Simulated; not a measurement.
Results at the PBE0-D4/def2-TZVP geometry: HOMO–LUMO gap (PBE0/def2-TZVPP) 6.06 eV; LUMO energy (B3LYP/def2-TZVPP) -0.78 eV; HOMO energy (B3LYP/def2-TZVPP) -6.42 eV.

Each molecule was computed in one conformer, which needn't be the lowest.

(1) Which molecule gave them?
A. `C=C(Cl)C(C)=O`
B. `OC1=C(CCl)C1`
C. `C/C(C=O)=C\Cl`
D. `CC=C=C(O)Cl`

Results:

(1) D. The others give `C/C(C=O)=C\Cl`: 5.82, -2.08, -7.44; `OC1=C(CCl)C1`: 6.65, -0.25, -6.46; `C=C(Cl)C(C)=O`: 5.77, -2.20, -7.50.

B3LYP here is the variant with VWN-RPA as its local correlation; programs differ in this.

Wall times of runs on species here: PBE0-D4/def2-TZVP relaxation (4 runs), 24 to 67 s each. They ran on 4 threads of Arm Neoverse V1 or Arm Neoverse V2. Shared hosts; development build.
